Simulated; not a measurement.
Species: C₂H, charge 1, singlet. A triplet may lie lower; no result for it is given here. C2H+ (parent SMILES [C]#C, singlet).
B3LYP-D3(BJ)/def2-TZVP minimum from the program:
```xyz
3

C      0.7620     0.1642     0.1293
C     -0.5009    -0.1573    -0.1417
H     -1.5667    -0.0413     0.0742
```
Charge +1, spin multiplicity 1.

Total energies in aug-cc-pVQZ, 8 correlated electrons, 2 frozen orbitals. Open shells are spin-unrestricted; no spin-orbit coupling. Correlated methods leave the cores frozen. No relativity. The T1 diagnostic of C2H+ (parent SMILES [C]#C, singlet) is 0.18 at CCSD and 0.20 in the CCSDT(Q) run, so single-reference methods, CCSDT(Q) included, are uncertain here. The restricted determinant of C2H+ (parent SMILES [C]#C, singlet) is unstable towards broken spin symmetry in at least one set run. The spin of C2H+ (parent SMILES [C]#C, singlet) was assumed, and all rows start from a closed-shell Hartree-Fock solution that is a saddle point. Another closed-shell solution lies lower at HF (-75.72807 Eh) but higher at CCSD(T).

```tsv
method	program	energy (Eh)	minus CCSDT(Q) (mEh)
HF	unnamed code	-75.72454	311.70
MP2	unnamed code	-75.96130	74.94
CCSD	unnamed code	-76.00581	30.43
CCSD(T)	unnamed code	-76.03237	3.86
CCSDT(Q)	unnamed code	-76.03624	0.00
```
